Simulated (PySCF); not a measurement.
The first ionisation energy along group 16

All values are computed (PySCF 2.14, energy differences of UHF-based or UKS calculations, no spin-orbit coupling). Values in eV. The last column holds reference values (NIST; (s) semi-empirical, (t) theoretical, else measured). Unmarked ones compare directly (S terms, centres of terms, or small fine structure); those marked * lie between the lowest fine-structure levels and include a spin-orbit shift.

```csv
element,configurations,UHF,LDA,PBE,PBE0,r2SCAN,MP2 (valence),reference
"O (aug-cc-pVQZ with one added diffuse shell each of s, p, d, f, g type, non-relativistic)",[He] 2s2 2p4 → [He] 2s2 2p3,12.024,14.003,14.064,13.849,13.716,13.434,13.608
"S (aug-cc-pV(Q+d)Z with one added diffuse shell each of s, p, d, f, g type, non-relativistic)",[Ne] 3s2 3p4 → [Ne] 3s2 3p3,9.239,10.566,10.431,10.406,10.378,10.102,10.336
"Se (aug-cc-pVQZ-PP with one added diffuse shell each of s, p, d, f, g type with ECP10MDF, ECP)",[Ar] 3d10 4s2 4p4 → [Ar] 3d10 4s2 4p3,8.541,9.846,9.605,9.598,9.655,9.344,9.635
"Te (aug-cc-pVQZ-PP with one added diffuse shell each of s, p, d, f, g type with ECP28MDF, ECP)",[Kr] 4d10 5s2 5p4 → [Kr] 4d10 5s2 5p3,7.733,9.001,8.732,8.730,8.748,8.459,8.749
"Po (aug-cc-pVQZ-PP with one added diffuse shell each of s, p, d, f, g type with ECP60MDF, ECP)",[Xe] 4f14 5d10 6s2 6p4 → [Xe] 4f14 5d10 6s2 6p3,7.265,8.611,8.308,8.287,8.257,7.997,8.418 *
```

Task: Which of these methods has the smallest mean absolute error against the measured values here?

Result: r2SCAN, with 0.042 eV.

```tsv
method	elements	mean error (eV)	mean absolute error (eV)	largest error (eV)
UHF	4	-1.198	1.198	-1.584
LDA	4	0.272	0.272	0.394
PBE	4	0.126	0.150	0.455
PBE0	4	0.064	0.092	0.241
r2SCAN	4	0.042	0.042	0.107
MP2 (valence)	4	-0.247	0.247	-0.291
```

For Po a determinant mixes LS terms or the coupling is close to jj, so these rows are model values.

Errors include the incompleteness of the basis and the frozen core.

"Valence" correlates the outer s and p shells and, in groups 3 to 12 and the f block, the outer d or f shell, open or full, or the next shell where the ion has no valence electron left; the wider scheme adds the next inner shell.
